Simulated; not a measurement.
`OC1CCS1` → `C/C(S)=C/O`  (isomerisation)

Isolated molecules relaxed with PBE0-D4/def2-TZVP; ΔE leaves out vibrations. CCSD(T)/CBS adds triple-zeta CCSD(T) − MP2 to the extrapolated MP2 energy (def2 sets, frozen cores). DFT in def2-TZVPP. B3LYP here is the variant with VWN-RPA as its local correlation; programs differ in this. One conformer a species, not always the lowest.

```
        level  ΔE (kJ/mol)
       PBE-D4         -9.0
          PBE         -9.7
        B3LYP        -21.4
HF/def2-QZVPP        -15.6
```

Q: What does CCSD(T)/CBS give? (Estimate.)

A: Computed: -6.3 kJ/mol. The listed levels differ from it by -2.7, -3.4, -15.1, -9.3 kJ/mol.

Largest T1 diagnostic among the species: 0.012.

In def2-TZVPP, CCSD(T) changes the Hartree–Fock value by +8.9 kJ/mol (the triples alone add −0.7 kJ/mol) and MP2 changes it by +12.0 kJ/mol. From PBE to PBE0 (25 % exact exchange), in def2-TZVPP and without D4, ΔE moves by +8.2 kJ/mol.

CCSD(T)/CBS has its own doubt, a few kJ/mol and more with outer-core shells, so smaller differences from it don't rank the levels.

Wall-clock times of runs on species here (11 atoms): PBE-D4/def2-TZVPP single point (2 runs), 2.2 to 2.4 s each; CCSD(T)/def2-TZVPP single point (2 runs), 2.2 to 2.5 min each. They ran on 4 threads of Arm Neoverse V1 or Arm Neoverse V2. The hosts were shared with other jobs. The program was a development build.
